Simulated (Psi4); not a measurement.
# C3H4F2 (SMILES C/C(F)=C\F) at B3LYP/6-31G(d) (Cartesian functions)

What is the vertical ionisation energy of C3H4F2 at B3LYP/6-31G* (Cartesian functions)? 

The calculation is run with Psi4 1.11.

1 further run of the same task is left out (set aside as unsound or not needed).

### Step 1. Starting point

C3H4F2 has 9 atoms, charge 0, and is taken as a singlet. As SMILES, `C/C(F)=C\F`. Geometry: relaxed at PBE0-D4/def2-TZVP.

Bond lengths: C1–C2 1.476 Å, C2–F3 1.346 Å, C2–C4 1.323 Å, C4–F5 1.339 Å, C1–H6 1.089 Å, C1–H7 1.093 Å, C1–H8 1.093 Å, C4–H9 1.082 Å. Some angles: C1–C2–F3 114.4°, C1–C2–C4 128.4°, F3–C2–C4 117.1°, C2–C4–F5 120.9°, C2–C1–H6 110.3°, C2–C1–H7 110.4°, C2–C1–H8 110.3°, C2–C4–H9 124.5°, F5–C4–H9 114.6°, H6–C1–H7 109.0°.

### Step 2. The energy at B3LYP/6-31G(d) (Cartesian functions)

The input, input.inp:

```
memory 2.2 GB

molecule m {
  0 1
  C     -0.083600    -0.905600    -0.707100
  C      0.463600     0.193800     0.110900
  F      1.803900     0.306600     0.067200
  C     -0.190800     1.061800     0.864700
  F     -1.525900     1.018200     0.962800
  H     -1.168900    -0.934100    -0.623300
  H      0.324300    -1.864700    -0.376800
  H      0.189000    -0.770100    -1.757300
  H      0.276900     1.847900     1.441900
  symmetry c1
}

set {
  basis                6-31G*
  puream               false
  e_convergence        1e-09
  d_convergence        1e-08
  scf_type             pk
  dft_radial_points    99
  dft_spherical_points 590
}

E, wfn = energy("b3lyp", return_wfn=True)
oeprop(wfn, "MAYER_INDICES", "LOWDIN_CHARGES", "DIPOLE")
print_variables()
```

Run with:

```console
$ psi4 -i input.inp -o input.out -n 1
```

input.out:

```text
[...]
  Running in c1 symmetry.
[...]
  Nuclear repulsion =  172.975178843140895
[...]
  Multiplicity = 1
[...]
  Nalpha       = 20
  Nbeta        = 20
[...]
    Number of basis functions: 83
[...]
   @RKS iter   1:  -316.18895093071194   -2.88051e-01   7.27050e-03 ADIIS/DIIS
[...]
   @RKS iter  12:  -316.36734055115579   -1.70530e-13   1.72836e-09 DIIS
[...]
    Orbital Energies [Eh]
    ---------------------
    Doubly Occupied:
       1A    -24.706354     2A    -24.703817     3A    -10.268113
       4A    -10.258470     5A    -10.196867     6A     -1.221357
       7A     -1.216521     8A     -0.796325     9A     -0.714499
      10A     -0.590589    11A     -0.539520    12A     -0.520150
      13A     -0.478552    14A     -0.457618    15A     -0.442669
      16A     -0.411893    17A     -0.409163    18A     -0.394679
      19A     -0.357132    20A     -0.238329
[...]
  @RKS Final Energy:  -316.36734055115579
   => Energetics <=
    Nuclear Repulsion Energy =            172.9751788431408954
    One-Electron Energy =                -778.3687493950652652
    Two-Electron Energy =                 320.3278232079040322
    DFT Exchange-Correlation Energy =     -31.3015932071355181
    Empirical Dispersion Energy =           0.0000000000000000
    VV10 Nonlocal Energy =                  0.0000000000000000
    Total Energy =                       -316.3673405511557917
[...]
 Multipole Moments:
 ------------------------------------------------------------------------------------
     Multipole            Electronic (a.u.)      Nuclear  (a.u.)        Total (a.u.)
 ------------------------------------------------------------------------------------
 L = 1.  Multiply by 2.5417464519 to convert [e a0] to [Debye]
 Dipole X            :          0.7613493           -0.7884857           -0.0271365
 Dipole Y            :          3.3394791           -3.5230052           -0.1835260
 Dipole Z            :          2.5745027           -2.7174307           -0.1429280
 Magnitude           :                                                    0.2341935
[...]
```

It took 15 s on 1 thread of Intel Xeon Platinum 8488C (Sapphire Rapids), shared host; peak memory 1.3 GiB.

### Step 3. The doublet cation: energy and forces at UB3LYP/6-31G(d) (Cartesian functions)

The input, job.in:

```
memory 2200 MB

molecule molecule1 {
  1 2
  C
  C 1 R2
  F 2 R3 1 A3
  C 2 R4 3 A4 1 D4
  F 4 R5 2 A5 3 D5
  H 1 R6 2 A6 4 D6
  H 1 R7 6 A7 2 D7
  H 1 R8 6 A8 7 D8
  H 4 R9 2 A9 3 D9

  R2 = 1.475545
  R3 = 1.345748
  A3 = 114.44347
  R4 = 1.322829
  A4 = 117.1421
  D4 = -179.99982
  R5 = 1.339409
  A5 = 120.89604
  D5 = -179.99975
  R6 = 1.088903
  A6 = 110.27073
  D6 = 0.06328
  R7 = 1.093322
  A7 = 109.00429
  D7 = 121.28597
  R8 = 1.093431
  A8 = 109.00441
  D8 = 117.43614
  R9 = 1.081599
  A9 = 124.54703
  D9 = 0.00456
  symmetry c1
  no_reorient
  no_com
}

set globals {
  basis                6-31G*
  reference            uks
  puream               false
  e_convergence        1e-09
  d_convergence        1e-08
  scf_type             pk
  dft_radial_points    99
  dft_spherical_points 590
  maxiter              100
}

e_tot, wfn = gradient("b3lyp", return_wfn=True)
oeprop(wfn, "MULLIKEN_CHARGES", "DIPOLE", "QUADRUPOLE", title="B3LYP")
```

Run with:

```console
$ psi4 -i job.in -o job.out -n 1
```

job.out (excerpt; [...] marks lines left out):

```text
[...]
  Running in c1 symmetry.
[...]
  Nuclear repulsion =  172.975190495798955
[...]
  Multiplicity = 2
[...]
  Nalpha       = 20
  Nbeta        = 19
[...]
    Number of basis functions: 83
[...]
   @UKS iter   1:  -315.90781416412375   -6.91412e-03   5.96609e-03 DIIS/ADIIS
[...]
   @UKS iter  13:  -316.02518861392821   -9.03810e-12   8.62261e-09 DIIS
[...]
   @S^2 Observed:                7.516068339E-01
[...]
  @UKS Final Energy:  -316.02518861392821
   => Energetics <=
    Nuclear Repulsion Energy =            172.9751904957989552
    One-Electron Energy =                -767.2744728988229781
    Two-Electron Energy =                 309.2436491929906879
    DFT Exchange-Correlation Energy =     -30.9695554038949084
    Empirical Dispersion Energy =           0.0000000000000000
    VV10 Nonlocal Energy =                  0.0000000000000000
    Total Energy =                       -316.0251886139282078
[...]
  -Total Gradient:
     Atom            X                  Y                   Z
    ------   -----------------  -----------------  -----------------
       1       -0.000097133371    -0.016013952417    -0.009764730027
       2        0.000005950959     0.108597604961     0.069646611566
       3        0.000002782847    -0.040069818413     0.004959512782
       4       -0.000005385579    -0.104309620980    -0.052428695144
       5        0.000000829302     0.043810573968    -0.009964601258
       6        0.000008227684    -0.001932278865     0.002373942014
       7        0.003261545614     0.005228231007     0.000172610753
       8       -0.003179275609     0.005200011676     0.000144653584
       9        0.000002461574    -0.000514053720    -0.005122189686
[...]
 Multipole Moments:
 ------------------------------------------------------------------------------------
[...]
```

It took 29 s on 1 thread of Intel Xeon Platinum 8488C (Sapphire Rapids), shared host; peak memory 1.3 GiB.

### Step 4. Results

At B3LYP/6-31G* (Cartesian functions):

```
                                          quantity          value
                      singlet C3H4F2: total energy  -316.36734 Eh
                     singlet C3H4F2: dipole moment         0.60 D
                       singlet C3H4F2: HOMO energy       -6.49 eV
                       singlet C3H4F2: LUMO energy        0.87 eV
                     singlet C3H4F2: HOMO–LUMO gap        7.36 eV
                      doublet cation: total energy  -316.02519 Eh
doublet cation: HOMO energy (highest over α and β)      -15.08 eV
 doublet cation: LUMO energy (lowest over α and β)      -12.11 eV
                              doublet cation: ⟨S²⟩          0.752
          doublet cation: largest force on an atom     6.634 eV/Å
vertical ionisation energy (to the doublet cation)       9.310 eV
```

Removing an electron at fixed nuclei costs 9.31 eV (898 kJ/mol). −ε(HOMO) before ionisation, 6.49 eV, is 2.83 eV below this ionisation energy. Mulliken charges (doublet cation) run from -0.57 on C1 to +0.47 on C2; they depend strongly on the basis.
